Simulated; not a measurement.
The input, for the program:

```yaml
crystal:
  periodic: [false, false, false]
  atoms:
    - {symbol: Ge, position_ang: [-0.010810, 0.000000, 0.664351]}
    - {symbol: Al, position_ang: [-0.032709, -0.000001, -1.763111]}
    - {symbol: H, position_ang: [0.827334, -1.053378, -0.340814]}
    - {symbol: H, position_ang: [0.827335, 1.053377, -0.340815]}
basis:
  gaussian: {orbitals: cc-pVDZ}
magnetization: {spin_polarized: false, initial_magnetization: 1}
correlation: {method: ccsdt_q, electrons: outside_noble_gas}
```

```sh
$ dft run in.yaml --threads 1 --pin off --events-out ev --progress --plain --max-ram 2393MiB
```

The program prints:

```
1106 factors; integrals over basis functions are off by at most 1.9e-7 eV
mean field evaluation 1: about -63085.2434 eV, gradient 7.1e0 eV
mean field evaluation 2: about -63085.2483 eV, gradient 7.1e0 eV
mean field evaluation 4: about -63085.6802 eV, gradient 1.3e0 eV
mean field evaluation 8: about -63085.7069 eV, gradient 1.8e-2 eV
mean field evaluation 16: about -63085.6748 eV, gradient 1.3e0 eV
mean field evaluation 32: about -63083.2542 eV, gradient 3.1e-4 eV
mean field evaluation 64: about -63082.7470 eV, gradient 2.5e-4 eV
mean field -63085.70690009 eV, -2318.3569675502 hartree, gradient 1.8e-6 eV, S^2 0.750000; 3 other end points of the search recorded, 0 dependent functions left out
determinant -63085.70690009 eV, -2318.3569675502 hartree, with singles and doubles -63090.61722934 eV, -2318.5374188220 hartree
determinant -63083.25420530 eV, -2318.2668326792 hartree, with singles and doubles -63088.37856238 eV, -2318.4551493286 hartree
determinant -63082.81109024 eV, -2318.2505485012 hartree, with singles and doubles -63087.99843440 eV, -2318.4411798830 hartree
determinant -63082.74695312 eV, -2318.2481915056 hartree, with singles and doubles -63087.95396591 eV, -2318.4395456961 hartree
19 core orbitals not correlated: weight in the atoms' cores, before any rotation towards them, 1.000 or more for the frozen orbitals, at most 0.000 for the correlated occupied ones
reference -63085.70690009 eV, -2318.3569675502 hartree; 5, 4 occupied and 31, 32 virtual orbitals, 1106 factors
second order -3.91144035 eV of doubles, -0.07507015 eV of singles
cycle   1  -4.62166027 eV  change   -6.3e-1 eV  update   9.5e-2
cycle   2  -5.02642770 eV  change   -4.0e-1 eV  update   4.3e-2
cycle   3  -5.13683429 eV  change   -1.1e-1 eV  update   2.3e-2
cycle   4  -5.13419294 eV  change    2.6e-3 eV  update   1.1e-2
cycle   5  -5.13931237 eV  change   -5.1e-3 eV  update   7.0e-3
cycle   6  -5.13849849 eV  change    8.1e-4 eV  update   4.2e-3
cycle   7  -5.13787028 eV  change    6.3e-4 eV  update   1.5e-3
cycle   8  -5.13955456 eV  change   -1.7e-3 eV  update   7.4e-4
cycle   9  -5.13948779 eV  change    6.7e-5 eV  update   2.5e-4
cycle  10  -5.13909771 eV  change    3.9e-4 eV  update   1.1e-4
cycle  11  -5.13913191 eV  change   -3.4e-5 eV  update   4.9e-5
cycle  12  -5.13916001 eV  change   -2.8e-5 eV  update   2.5e-5
cycle  13  -5.13920328 eV  change   -4.3e-5 eV  update   1.1e-5
cycle  14  -5.13920345 eV  change   -1.7e-7 eV  update   5.2e-6
cycle  15  -5.13919654 eV  change    6.9e-6 eV  update   2.5e-6
cycle  16  -5.13919559 eV  change    9.6e-7 eV  update   1.1e-6
cycle  17  -5.13919613 eV  change   -5.4e-7 eV  update   6.5e-7
cycle  18  -5.13919638 eV  change   -2.5e-7 eV  update   3.5e-7
perturbative correction -0.01114614 eV, -0.0004096130 hartree
Total energy: -63090.85724260 eV, -2318.5462391467 hartree
```

Ran on 1 thread of AMD EPYC 7B13, shared host: 19 s wall, 0.32 GiB peak host memory.
